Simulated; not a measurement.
Predict the output of the script below (unnamed code through its Python package).

Contents of `c4h6o.xyz`:
```text
11

C     1.84530    0.31600    0.33660
C     0.82390   -0.27450   -0.29740
C    -0.50870   -0.51440    0.26420
C    -1.67470    0.25490   -0.30550
O    -1.21580    0.47310    1.03280
H     1.73560    0.67880    1.35440
H     2.80430    0.45390   -0.15110
H     0.98400   -0.61910   -1.31690
H    -0.68470   -1.54950    0.53980
H    -1.49210    1.04340   -1.02470
H    -2.61700   -0.26270   -0.43220
```

Script `c4h6o.py`:
```python
"""Geometry optimisation of C4H6O."""

import itertools

import dft as az
from ase.data import atomic_numbers, covalent_radii
import numpy as np

c4h6o = az.Crystal.molecule_from_extxyz("c4h6o.xyz")

base = (
    c4h6o.calculation()
    .basis(gaussian="def2-SVP")
    .functional("b3lyp")
)
symbols = [site.symbol for site in c4h6o.cartesian_sites]
start = np.array([site.position_ang for site in c4h6o.cartesian_sites], dtype=float)
def progress(event):
    if event["event"] == "relax_step":
        row = event["data"]
        print(f"step {row['step']:3d}  E = {row['lagrangian_ev']:.6f} eV  largest force component {row['allowed_force_max_ev_ang']:.4f} eV/A")


rep = base.relax(force_tolerance=0.005).session().plan().execute(on_event=progress).report
end = np.array(rep["positions_ang"])

print(f"E = {rep['free_energy_ev']:.6f} eV = {rep['free_energy_ev'] / 27.211386246:.7f} Ha")
print("converged:", rep["converged"], " doubts:", rep["published_state_doubts"] or "none")

# pairs closer than 1.2 times the sum of covalent radii, before or after
radius = [covalent_radii[atomic_numbers[s]] for s in symbols]
span = lambda where, i, j: np.linalg.norm(where[i] - where[j])
bonded = [(i, j) for i, j in itertools.combinations(range(len(symbols)), 2) if min(span(start, i, j), span(end, i, j)) < 1.2 * (radius[i] + radius[j])]
print("pair        before    after (A)")
for i, j in bonded:
    print(f"{symbols[i]}{i}-{symbols[j]}{j}".ljust(10), f"{span(start, i, j):8.4f} {span(end, i, j):8.4f}")

charges = rep["charge_distribution"]
print("dipole moment", round(4.803205 * float(np.linalg.norm(charges["dipole_moment_e_ang"])), 3), "D")
print("Mulliken:", [(s, round(q, 3)) for s, q in zip(symbols, charges["mulliken_charges_e"])])
with open("c4h6o_opt.xyz", "w") as handle:
    handle.write(f"{len(symbols)}\nrelaxed C4H6O\n")
    handle.writelines(f"{s:2s} {x:11.6f} {y:11.6f} {z:11.6f}\n" for s, (x, y, z) in zip(symbols, end))
```

```console
$ python c4h6o.py
step   1  E = -6286.043572 eV  largest force component 1.5965 eV/A
step   2  E = -6286.169535 eV  largest force component 0.6973 eV/A
step   3  E = -6286.207484 eV  largest force component 0.3130 eV/A
step   4  E = -6286.220078 eV  largest force component 0.5887 eV/A
step   5  E = -6286.176337 eV  largest force component 2.0100 eV/A
step   6  E = -6286.259850 eV  largest force component 0.2400 eV/A
step   7  E = -6286.267264 eV  largest force component 0.1406 eV/A
step   8  E = -6286.270983 eV  largest force component 0.0914 eV/A
step   9  E = -6286.271530 eV  largest force component 0.0570 eV/A
step  10  E = -6286.271620 eV  largest force component 0.0691 eV/A
step  11  E = -6286.271691 eV  largest force component 0.0063 eV/A
step  12  E = -6286.271695 eV  largest force component 0.0035 eV/A
E = -6286.271908 eV = -231.0162316 Ha
converged: True  doubts: none
pair        before    after (A)
C0-C1        1.3394   1.3360
C0-H5        1.0861   1.0937
C0-H6        1.0847   1.0928
C1-C2        1.4659   1.4882
C1-H7        1.0880   1.0966
C2-C3        1.5086   1.4798
C2-O4        1.4373   1.4199
C2-H8        1.0855   1.1013
C3-O4        1.4315   1.4190
C3-H9        1.0827   1.0981
C3-H10       1.0825   1.0989
dipole moment 1.795 D
Mulliken: [('C', -0.023), ('C', -0.043), ('C', 0.087), ('C', 0.161), ('O', -0.322), ('H', 0.036), ('H', 0.024), ('H', 0.002), ('H', 0.022), ('H', 0.027), ('H', 0.028)]
```

File `c4h6o_opt.xyz` afterwards:
```text
11
relaxed C4H6O
C     1.699727    0.460177    0.239999
C     0.891227   -0.452980   -0.305272
C    -0.524136   -0.658302    0.106218
C    -1.581733    0.335997   -0.181513
O    -1.042485    0.186974    1.122544
H     1.341523    1.108105    1.044963
H     2.732661    0.580924   -0.095820
H     1.253374   -1.118127   -1.098368
H    -0.840518   -1.710285    0.183672
H    -1.307101    1.260261   -0.706957
H    -2.622439    0.007155   -0.309466
```

Caveats:
- Total energies depend on the basis set; only differences at equal settings carry meaning.
- The end point is the stationary point reached from this start; no frequency run checks that it is a minimum, and the basis set is modest.
- b3lyp holds the VWN-RPA fit, as in Gaussian; the form of ORCA and Turbomole is b3lyp5.
- It ran for 54 s on 1 thread of Arm Neoverse V1, with other jobs on the host, peak memory 0.28 GiB.

(Lines on the test bed's own set-up are left out of the output.)
